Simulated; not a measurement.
**Molecular dynamics of BClH4O**

The input (input.yaml):

```yaml
crystal:
  periodic: [false, false, false]
  atoms:
    - { symbol: B, position_ang: [-0.06203, 0.235896, 0.12944] }
    - { symbol: O, position_ang: [-0.062189, -0.125369, 1.629422] }
    - { symbol: H, position_ang: [-0.972886, -0.330076, 1.885366] }
    - { symbol: H, position_ang: [0.961432, -0.051471, -0.431984] }
    - { symbol: Cl, position_ang: [-1.620869, -0.138447, -0.684067] }
    - { symbol: H, position_ang: [-0.014483, 1.582044, 0.343617] }
    - { symbol: H, position_ang: [-0.056874, 1.088725, 1.248808] }
basis:
  gaussian: { orbitals: def2-SVP }
hamiltonian:
  xc: pbe0
  dispersion: d4
md:
  timestep: 0.5
  n_steps: 200
  ensemble: nve
  temperature: 100.0
  initial_velocities: maxwell_boltzmann
  seed: 10599
```

Launched with:

```bash
$ dft run input.yaml --threads 1 --pin off --max-ram 2048MiB --backend cpu --events-out ev --progress --plain --runs-dir out
```

It starts at the highest image of a converged band. Of that band: Neighbouring images differ by up to 1.3 eV, so the band resolves the path poorly. A vibrational analysis at the climbing image gives one clearly imaginary mode, 1369i cm⁻¹: a first-order saddle point.

Output, in part (step lines, the closing report, with atoms numbered from 0):

```
md step     0: t =     0.00 fs  T =   100.0 K  F+E_penalty+E_count = -15297.77744800 eV  E_kin = 0.064630 eV  conserved = -15297.71281800 eV  (24 SCF iters)
md step     1: t =     0.50 fs  T =    94.9 K  F+E_penalty+E_count = -15297.77399788 eV  E_kin = 0.061318 eV  conserved = -15297.71268006 eV  (31 SCF iters)
md step     2: t =     1.00 fs  T =    82.2 K  F+E_penalty+E_count = -15297.76556042 eV  E_kin = 0.053130 eV  conserved = -15297.71243025 eV  (31 SCF iters)
md step     3: t =     1.50 fs  T =    67.7 K  F+E_penalty+E_count = -15297.75592224 eV  E_kin = 0.043738 eV  conserved = -15297.71218440 eV  (24 SCF iters)
md step     4: t =     2.00 fs  T =    57.0 K  F+E_penalty+E_count = -15297.74889749 eV  E_kin = 0.036868 eV  conserved = -15297.71202978 eV  (24 SCF iters)
md step     5: t =     2.50 fs  T =    54.0 K  F+E_penalty+E_count = -15297.74691160 eV  E_kin = 0.034900 eV  conserved = -15297.71201168 eV  (23 SCF iters)
md step     6: t =     3.00 fs  T =    59.0 K  F+E_penalty+E_count = -15297.75025135 eV  E_kin = 0.038119 eV  conserved = -15297.71213261 eV  (24 SCF iters)
md step     7: t =     3.50 fs  T =    69.1 K  F+E_penalty+E_count = -15297.75702324 eV  E_kin = 0.044671 eV  conserved = -15297.71235236 eV  (24 SCF iters)
[... lines left out ...]
Total energy: -15299.24251477 eV, -562.2367922188 hartree
Atom 0 at    -0.039164    -0.525598     0.350537 Å, force    -2.454323     0.493886    -1.482701 eV/Å
Atom 1 at    -0.165819    -0.762967     1.624267 Å, force     1.071165    -0.526541     1.242069 eV/Å
Atom 2 at    -1.054229    -0.927927     1.901920 Å, force    -1.060180     0.204118     0.457637 eV/Å
Atom 3 at     0.931499    -0.673099    -0.234098 Å, force     1.519980     0.098529    -0.707581 eV/Å
Atom 4 at    -1.551645    -0.075688    -0.604300 Å, force     0.923362    -0.269974     0.490554 eV/Å
Atom 5 at    -0.480471    10.180499    -1.526748 Å, force    -0.015284    -0.175929    -0.298298 eV/Å
Atom 6 at    -0.514507     9.788990    -2.189810 Å, force     0.015280     0.175910     0.298320 eV/Å
Dipole moment:    -0.074800    -0.124829     0.268379 e Å
```

The steps, from the saved trajectory:

| time (fs) | T (K) | potential energy less start (eV) | conserved less start (meV/atom) |
| --- | --- | --- | --- |
| 0 | 100 | 0.000 | 0.00 |
| 3 | 59 | 0.027 | 0.10 |
| 6 | 63 | 0.025 | 0.11 |
| 9 | 186 | -0.055 | 0.05 |
| 12 | 471 | -0.239 | 0.11 |
| 15 | 1050 | -0.613 | 0.12 |
| 18 | 1760 | -1.073 | -0.05 |
| 21 | 2126 | -1.310 | -0.07 |
| 24 | 2130 | -1.311 | 0.15 |
| 27 | 2428 | -1.505 | 0.01 |
| 30 | 2617 | -1.627 | -0.11 |
| 33 | 2315 | -1.431 | 0.08 |
| 36 | 2097 | -1.290 | 0.14 |
| 39 | 2271 | -1.403 | 0.01 |
| 42 | 2519 | -1.564 | -0.04 |
| 45 | 2418 | -1.498 | 0.04 |
| 48 | 2217 | -1.368 | 0.04 |
| 51 | 2297 | -1.420 | 0.00 |
| 54 | 2419 | -1.499 | 0.01 |
| 57 | 2295 | -1.418 | 0.04 |
| 60 | 2247 | -1.388 | 0.00 |
| 63 | 2309 | -1.427 | 0.12 |
| 66 | 2555 | -1.587 | -0.05 |
| 69 | 2394 | -1.483 | -0.05 |
| 72 | 2105 | -1.295 | 0.09 |
| 75 | 2135 | -1.314 | 0.13 |
| 78 | 2471 | -1.533 | -0.12 |
| 81 | 2397 | -1.485 | 0.02 |
| 84 | 2297 | -1.419 | 0.12 |
| 87 | 2369 | -1.466 | -0.02 |
| 90 | 2421 | -1.501 | -0.05 |
| 93 | 2298 | -1.420 | 0.03 |
| 96 | 2082 | -1.280 | 0.15 |
| 99 | 2338 | -1.447 | -0.11 |

All steps were run. The conserved energy stayed within 0.16 meV per atom of its start (net change -0.0091 meV per atom), so the integration is sound. The kinetic energy rose, since the run started high on the potential surface and went downhill. It ends in pieces (BClH2O + H2), so much of that is their flight and rotation, not heat. A run of 0.1 ps of so small a system gives no equilibrium averages. The orbitals stay closed-shell, which can raise the energy where a bond breaks towards radicals; this wasn't checked here.

Between its relaxed ends the band would form B1–H6, O2–H7 and break H6–H7. These pairs go: B1–H6 1.36 → 10.88 Å, O2–H7 1.27 → 11.23 Å, H6–H7 1.03 → 0.77 Å. In the last frame they stand as before the step (other bonds may differ from the relaxed reactants and products). Also parted: B1–H7 1.41 → 10.63 Å. It ends as BClH2O + H2. Pairs count as bonded within 1.25 times the sum of covalent radii (0.12 Å more for H–H).

Last frame:

```xyz
7
Properties=species:S:1:pos:R:3
B -0.039 -0.526 0.350
O -0.166 -0.763 1.624
H -1.054 -0.928 1.902
H 0.931 -0.673 -0.234
Cl -1.552 -0.076 -0.604
H -0.480 10.181 -1.527
H -0.514 9.789 -2.190
```

Run time: 7.4 min on 1 thread of AMD EPYC 7R43 64-Core Processor (Zen 3), on a shared host, peak memory 0.13 GiB.
